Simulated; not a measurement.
Reaction (substitution at a C–N bond): `NC1(F)CO1` + H₂S → `FC1(S)CO1` + NH₃

Program: an electronic-structure code. Geometries: PBE0-D4/def2-TZVP. ΔE: electronic, gas phase. CBS: MP2 limit from def2 TZ/QZ plus the TZ coupled-cluster correction, frozen cores. This one scheme is used for every species. Functionals use def2-TZVPP. B3LYP here is the variant with VWN-RPA as its local correlation; programs differ in this. Each species was taken in one conformer, which may not be the lowest.

| level | ΔE (eV) |
| --- | --- |
| B3LYP-D4 | 0.20 |
| ωB97X-V | 0.23 |

Question: What does CCSD(T)/CBS give? (An estimate is asked.)

Answer: Computed: +0.17 eV. The listed levels differ from it by 0.03, 0.06 eV.

Largest T1 diagnostic among the species: 0.012.

From PBE to PBE0 (25 % exact exchange), in def2-TZVPP and without D4, ΔE moves by +0.06 eV. In def2-TZVPP, CCSD(T) changes the Hartree–Fock value by −0.15 eV (the triples alone add −0.03 eV) and MP2 changes it by −0.20 eV.

CCSD(T)/CBS has its own doubt, a few kJ/mol and more with outer-core shells, so smaller differences from it don't rank the levels.

Wall times of runs on species here: PBE0-D4/def2-TZVP relaxation (4 runs), 0.6 to 37 s each. They ran on 2 threads of AMD EPYC 7R13 or Arm Neoverse V2 (where recorded), plus one NVIDIA H100 GPU for one of the runs. Some shared hosts and GPUs; development build.
